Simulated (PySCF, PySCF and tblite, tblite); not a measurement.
# 1,3-bis(methylene)cyclobutane (C6H8): a scan of ring puckering, part 4 of 4

PySCF and tblite. Atoms count from 0. Earlier steps stand in the parts before.

### 21 Couplings, coordinate held at 35.5: B3LYP/6-31G*+pcJ-1

Job settings and geometry (Å):

```
{"job": {"kind": "j", "xc": "B3LYP", "basis": {"default": "6-31G*", "H": "pcJ-1"}, "nuclei": ["H"], "every": 2, "pop": false}, "charge": 0, "multiplicity": 1}
C     -2.076917     0.285232     0.426917
C     -0.962081    -0.102432    -0.150395
C      0.022382     0.517453    -1.107742
C      0.971018    -0.043126    -0.076350
C      2.006884     0.437550     0.576283
C      0.059052    -1.221441     0.116686
H     -2.544263    -0.297893     1.202295
H     -2.565371     1.203856     0.147428
H      0.074809     0.001906    -2.062965
H     -0.009184     1.595980    -1.260263
H      2.434421     1.394449     0.329471
H      2.463914    -0.104768     1.386550
H      0.104453    -1.946813    -0.689818
H      0.043360    -1.719272     1.084608
```

Output:

```text
coarse grid: 11480 points
cycle   1  E = -233.3561381047  dE =  8.689e-01  |g| = 4.452e-01  |ddm| = 3.299e+00
cycle   2  E = -233.3536385085  dE =  2.500e-03  |g| = 4.601e-01  |ddm| = 8.857e-01
cycle   3  E = -233.4118588771  dE = -5.822e-02  |g| = 6.556e-02  |ddm| = 4.697e-01
cycle   4  E = -233.4125626138  dE = -7.037e-04  |g| = 4.313e-02  |ddm| = 9.831e-02
cycle   5  E = -233.4130336695  dE = -4.711e-04  |g| = 5.359e-03  |ddm| = 4.458e-02
cycle   6  E = -233.4130400825  dE = -6.413e-06  |g| = 1.844e-03  |ddm| = 7.961e-03
final grid: 110224 points
cycle   7  E = -233.3673290232  dE = -4.108e-05  |g| = 6.710e-03  |ddm| = 3.740e-02
cycle   8  E = -233.3673217953  dE =  7.228e-06  |g| = 8.552e-03  |ddm| = 1.640e-02
cycle   9  E = -233.3673406555  dE = -1.886e-05  |g| = 2.037e-03  |ddm| = 1.022e-02
cycle  10  E = -233.3673416944  dE = -1.039e-06  |g| = 1.832e-04  |ddm| = 1.848e-03
cycle  11  E = -233.3673417011  dE = -6.702e-09  |g| = 1.000e-04  |ddm| = 2.378e-04
cycle  12  E = -233.3673417036  dE = -2.508e-09  |g| = 1.881e-05  |ddm| = 9.697e-05
cycle  13  E = -233.3673417037  dE = -7.475e-11  |g| = 7.058e-06  |ddm| = 2.125e-05
converged SCF energy = -233.3673417037

Indirect spin-spin couplings (Hz)
  i      j    bonds     total        FC       PSO       DSO        SD
  6 H    7 H    2     -2.042    -1.398     2.910    -3.554         -
  6 H    8 H    4     -3.214    -2.614     1.130    -1.730         -
  6 H    9 H    4     -1.930    -1.292     1.039    -1.677         -
  6 H   11 H    6      0.179     0.399     0.364    -0.584         -
  6 H   12 H    4     -2.657    -2.282     0.681    -1.056         -
  6 H   13 H    4     -0.750    -0.868    -0.406     0.524         -
  7 H    8 H    4     -2.924    -2.537     0.701    -1.088         -
  7 H    9 H    4     -0.778    -0.889    -0.402     0.514         -
  7 H   10 H    6      0.180     0.398     0.360    -0.578         -
  7 H   12 H    4     -3.016    -2.422     1.121    -1.716         -
  7 H   13 H    4     -1.945    -1.321     1.026    -1.651         -
  8 H    9 H    2    -12.416   -12.030     2.062    -2.448         -
  8 H   10 H    4     -2.878    -2.493     0.705    -1.090         -
  8 H   11 H    4     -3.171    -2.569     1.139    -1.742         -
  8 H   12 H    4     -3.059    -3.514    -0.864     1.319         -
  8 H   13 H    4     -1.246    -0.581     1.479    -2.144         -
  9 H   10 H    4     -0.766    -0.892    -0.427     0.554         -
  9 H   11 H    4     -1.900    -1.266     1.042    -1.676         -
  9 H   12 H    4     -1.381    -0.718     1.479    -2.142         -
  9 H   13 H    4      8.397     9.076     1.554    -2.234         -
 10 H   11 H    2     -1.790    -1.149     2.909    -3.550         -
 10 H   12 H    4     -3.153    -2.547     1.142    -1.748         -
 10 H   13 H    4     -1.888    -1.249     1.043    -1.682         -
 11 H   12 H    4     -2.916    -2.522     0.712    -1.106         -
 11 H   13 H    4     -0.752    -0.872    -0.415     0.534         -
 12 H   13 H    2    -11.622   -11.207     2.095    -2.510         -
```

Run time: 19 s. Hardware: 1 thread of Arm Neoverse V1, shared host; peak memory 0.8 GiB.

This run: HOMO -6.36 eV, LUMO -0.20 eV; dipole 0.35 D.

### 22 The scan in numbers

Job settings and geometry (Å):

```
{"job": {"smiles": "C=C1CC(=C)C1", "charge": 0, "mult": 1, "motion": "ring puckering", "what": "4-membered ring", "atoms": [1, 2, 3, 5], "ring": [1, 2, 3, 5], "study": "scan", "drives": [{"terms": [["t", [1, 2, 3, 5], 1]], "values": [-40, -32, -24, -16, -8, 0, 8, 16, 24, 32, 40]}], "seed": 703, "jobs": [{"kind": "nmr", "xc": "BHandHLYP", "basis": "pcSseg-1", "every": 1}, {"kind": "j", "xc": "B3LYP", "basis": {"default": "6-31G*", "H": "pcJ-1"}, "nuclei": ["H"], "every": 2}], "xc": "BHandHLYP", "basis": "pcSseg-1", "kind": "scan"}, "charge": 0, "multiplicity": 1}
C     -2.358364    -0.090312    -0.081503
C     -1.044743    -0.040507    -0.037473
C     -0.012909     0.889709    -0.628776
C      1.044726     0.039634     0.033385
C      2.358317     0.090060     0.077876
C      0.012839    -0.890106     0.625417
H     -2.913344    -0.861217     0.426891
H     -2.934480     0.638059    -0.627684
H      0.023435     0.904727    -1.718992
H     -0.064596     1.920087    -0.274147
H      2.912928     0.861080    -0.430766
H      2.934673    -0.637649     0.624697
H      0.064553    -1.921327     0.273221
H     -0.023713    -0.902711     1.715688
```

Output:

```text
coordinate    xTB      DFT (kcal/mol)
   -35.50   10.116   11.079
   -29.00    5.813    5.426
   -22.10    2.897    2.207
   -15.00    1.141    0.667
    -7.60    0.260    0.114
     0.00    0.000    0.000
     7.60    0.259    0.115
    15.00    1.145    0.675
    22.10    2.899    2.209
    28.90    5.803    5.408
    35.50   10.132   11.097
```

Shieldings (ppm) of atoms that vary much, hydrogens weighed ten times:

| coordinate (°) | DFT energy (kcal/mol) | C0 | C4 | H13 | H9 | H12 |
| --- | --- | --- | --- | --- | --- | --- |
| -35.5 | 11.08 | 84.2 | 84.2 | 29.03 | 29.02 | 29.26 |
| -29.0 | 5.43 | 80.8 | 80.8 | 28.81 | 28.79 | 29.14 |
| -22.1 | 2.21 | 77.4 | 77.3 | 28.63 | 28.62 | 28.98 |
| -15.0 | 0.67 | 74.2 | 74.2 | 28.52 | 28.52 | 28.81 |
| -7.6 | 0.11 | 72.0 | 72.0 | 28.48 | 28.48 | 28.64 |
| 0.0 | 0.00 | 71.0 | 71.1 | 28.53 | 28.53 | 28.53 |
| 7.6 | 0.12 | 71.9 | 71.9 | 28.64 | 28.64 | 28.48 |
| 15.0 | 0.68 | 74.3 | 74.2 | 28.81 | 28.80 | 28.52 |
| 22.1 | 2.21 | 77.4 | 77.3 | 28.98 | 28.97 | 28.63 |
| 28.9 | 5.41 | 80.8 | 80.8 | 29.13 | 29.13 | 28.80 |
| 35.5 | 11.10 | 84.2 | 84.3 | 29.26 | 29.26 | 29.04 |

Couplings (Hz) that vary most:

| coordinate (°) | H9–H13 | H8–H12 | H12–H13 | H8–H9 | H9–H12 | H8–H13 |
| --- | --- | --- | --- | --- | --- | --- |
| -35.5 | -3.1 | 8.4 | -11.7 | -12.4 | -1.3 | -1.4 |
| -22.1 | -5.8 | 5.9 | -18.4 | -18.7 | -5.1 | -5.1 |
| -7.6 | -5.0 | 0.7 | -24.0 | -24.2 | -9.2 | -9.2 |
| 7.6 | 0.7 | -5.0 | -24.0 | -24.2 | -9.2 | -9.2 |
| 22.1 | 5.9 | -5.8 | -18.4 | -18.7 | -5.1 | -5.1 |
| 35.5 | 8.4 | -3.1 | -11.6 | -12.4 | -1.4 | -1.2 |

### 23 Outcome

What follows sums up all 4 parts.

| quantity | value |
| --- | --- |
| energy range along the scan | DFT 11.10, xTB 10.13 kcal/mol |
| range of σ(C0) | 71.0 to 84.2 ppm |

What this shows: The coupling H9–H13 swings from -5.8 to 8.4 Hz along the coordinate. The DFT energy changes by 11.10 kcal/mol over the points computed, against kT of 0.59 kcal/mol at 298 K.
